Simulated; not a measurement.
`CCCCSC` and `CCSC` differ in one atom or group.

PBE0-D4/def2-TZVP geometries, multiplicity 1. Each molecule was computed in one conformer, which needn't be the lowest.

```
                                        property  `CCCCSC`
              HOMO energy (PBE0/def2-TZVPP) / eV     -6.20
               HOMO energy (PBE/def2-TZVPP) / eV     -4.99
             LUMO energy (B3LYP/def2-TZVPP) / eV      0.65
              LUMO energy (PBE0/def2-TZVPP) / eV      0.96
               LUMO energy (PBE/def2-TZVPP) / eV      0.08
size of the dipole moment (B3LYP/def2-TZVPP) / D      1.47
```

Task: What does the change do to each property? (Estimate.)

Result: the program gave:
```tsv
property	`CCSC`	shift
HOMO energy (PBE0/def2-TZVPP) / eV	-6.22	-0.02
HOMO energy (PBE/def2-TZVPP) / eV	-5.00	-0.01
LUMO energy (B3LYP/def2-TZVPP) / eV	0.78	0.13
LUMO energy (PBE0/def2-TZVPP) / eV	1.09	0.13
LUMO energy (PBE/def2-TZVPP) / eV	0.13	0.05
size of the dipole moment (B3LYP/def2-TZVPP) / D	1.56	0.09
```

Dipoles are sizes alone; their direction can turn.

B3LYP here is the variant with VWN-RPA as its local correlation; programs differ in this.

Positive LUMOs are unbound, so they and the gaps depend on the basis.

Wall-clock times of runs on species here (12 to 18 atoms): PBE0-D4/def2-TZVPP single point (2 runs), 2.9 to 6 s each on 2 to 4 threads, plus one NVIDIA H100 GPU for one of the runs; PBE0-D4/def2-TZVP vibrational analysis, 2.1 min on 4 threads. They ran on AMD EPYC 7R13 or Intel Xeon Platinum 8175M. The hosts and some GPUs were shared, and the program was a development build.
